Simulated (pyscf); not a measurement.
Thermochemistry of product channels of F–GeH(F)–GeH₃ on the singlet surface, in kJ/mol, from ωB97M-D3(BJ)/def2-TZVP energies (ideal gas, 1 atm, RRHO with modes under 100 cm⁻¹ raised to 100, one conformer, R ln 2 for chiral ones without a mode under 150 cm⁻¹). Structures and frequencies: ωB97X-D3(BJ)/def2-SVP in PySCF.

```csv
products,ΔE,ΔH(298 K),ΔG(900 K),ΔG(1200 K)
F–GeH₂–GeH₂–F,+25.3,+26.0,+36.5,+40.1
F–Ge(F)=GeH₂ + hydrogen (H₂),+158.4,+144.5,+26.0,-14.0
F–GeH(F)–GeH: [singlet] + hydrogen (H₂),+168.2,+155.8,+49.2,+13.4
```

The channel to F–Ge(F)=GeH₂ + H₂ turns favourable between 298 and 1200 K (ΔG from +106.4 kJ/mol to -14.0 kJ/mol).

These are energies of the channels, which say nothing of barriers. Elements up to Kr have no core potential and no relativistic terms here.
